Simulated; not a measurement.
## A barrier at the coupled-cluster level

Start structure (C2H5FOS, closed shell), relaxed at PBE0-D4/def2-TZVP:

```csv
atom,x (Å),y (Å),z (Å)
H1,-0.7077,-1.5434,0.0790
O2,-0.9506,-0.5926,0.1724
C3,0.0955,0.1727,-0.0128
C4,-0.2348,1.6165,0.1217
S5,1.6129,-0.3742,-0.3557
H6,0.9544,-2.2651,-0.3015
F7,0.2521,-2.9234,-0.1835
H8,-1.0149,1.8738,-0.6000
H9,0.6408,2.2384,-0.0377
H10,-0.6474,1.7974,1.1180
```

The step: C₂H₄OS (CC(O)=S) + HF → C₂H₄OS (CC(=O)S) + HF; bonds formed: H1–F7, S5–H6; bonds broken: H1–O2, H6–F7. Computed with an electronic-structure code (basis: def2-TZVPP and def2-QZVPP); correlated methods freeze the cores. Extrapolation: Hartree–Fock as exp(−7.88 √X), correlation as X^−2.97. Energies below are by CCSD(T) at an estimated basis limit (MP2 extrapolated from triple and quadruple zeta, plus CCSD(T) − MP2 in triple zeta).

What are the electronic barrier and the energy of the step, from the start structure to the end structure? (To be estimated.)

Computed: Barrier 0.493 eV; step energy -0.067 eV (downhill); reverse barrier, their difference, 0.559 eV. Barrier and step energy count from the start structure, the reverse barrier from the end structure.

The saddle point: One imaginary mode of 1171i cm⁻¹.
```csv
pair,start (Å),saddle (Å),end (Å)
H1–F7,1.70,1.20,0.95
S5–H6,2.00,1.52,1.35
H1–O2,0.99,1.15,1.60
H6–F7,0.97,1.28,2.09
```

Zero-point energy (harmonic, PBE0-D4): ZPE is 1.964 eV at the start and 1.801 eV at the saddle, so the barrier goes from 0.493 to 0.330 eV.

The T1 diagnostic stays at or below 0.017.

For scale, one of the runs: CCSD(T)/def2-TZVPP, 236 basis functions, launched by `dft run in.yaml --threads 4 --pin off --events-out ev --progress --plain --max-ram 9574MiB`. The run took 70 s on 4 CPU threads of a Oxide Virtual Turin-like (shared host), with 4.6 GiB of host memory at its peak.
